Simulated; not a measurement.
## Reading a saddle point

A first-order saddle point of CH₄F, doublet, PBE0-D4/def2-TZVP, with one imaginary mode of 1208i cm⁻¹:

```csv
atom,x (Å),y (Å),z (Å)
H1,0.2908,0.5280,0.6964
C2,-0.2124,-0.2154,-0.3453
F3,0.7105,-1.1507,-0.6398
H4,0.6748,0.9924,1.3927
H5,-0.3376,0.5019,-1.1556
H6,-1.1261,-0.6562,0.0516
```

Basis: def2-TZVPP and def2-QZVPP; cores frozen in the correlated methods; orbitals are unrestricted. Extrapolation: Hartree–Fock as exp(−7.88 √X), correlation as X^−2.97.

Task: Which contacts change along the imaginary mode, and what lies on either side? (Judge from chemistry; the calculation decides.)

Result: By the calculation: The step is CH₃F ([CH3][F]) + H → CH₂F ([CH2][F]) + H₂, with the molecules in contact on both sides. Shortening one way: H1–H4; lengthening the same way: H1–C2.
```
 pair  one side (Å)  saddle (Å)  other side (Å)
H1–H4          2.93        0.92            0.75
H1–C2          1.09        1.38            3.30
```

Task: Which side is lower, and how far does the saddle lie above each? (To be estimated.)

Result: By the calculation: The side with H1–H4 short is lower by 4.0 kJ/mol; the saddle lies 60.5 kJ/mol above it and 56.5 kJ/mol above the other (CCSD(T) at an estimated basis limit (MP2 extrapolated from triple and quadruple zeta, plus CCSD(T) − MP2 in triple zeta); electronic energies).

T1 diagnostic: at most 0.016. ⟨S²⟩ of the unrestricted Hartree–Fock references: 0.75 to 0.79 (a pure state has 0.75).

Labels in which every atom is bracketed show which atoms are joined, not bond orders.

For scale, one of the runs: CCSD(T)/def2-TZVPP, 118 basis functions, launched by `dft run in.yaml --threads 2 --pin off --events-out ev --progress --plain --max-ram 4352MiB`. The run took 16 s on 2 CPU threads of an Arm Neoverse V2 (shared host), with 1.1 GiB of host memory at its peak.
